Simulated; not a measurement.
We consider rock-salt EuSe, described by PBE (plane waves, PAW).

Run with plane-wave cutoff 500 eV, spin-polarised with parallel moments, scalar-relativistic PAW data made under PBE.

Computed at the level's own relaxed cell.

Q: Estimate the volume per atom and lattice constant a that the calculation returns.

A: 
- volume per atom = 28.51 Å³/atom
- lattice constant a = 6.110 Å

Note: the magnetic order was assumed, not searched for or taken from measurement; the 4f shell is treated without U or exact exchange, so its levels and filling can be wrong.

Spin–orbit coupling is not included.

Static lattice: no zero-point or thermal effects.
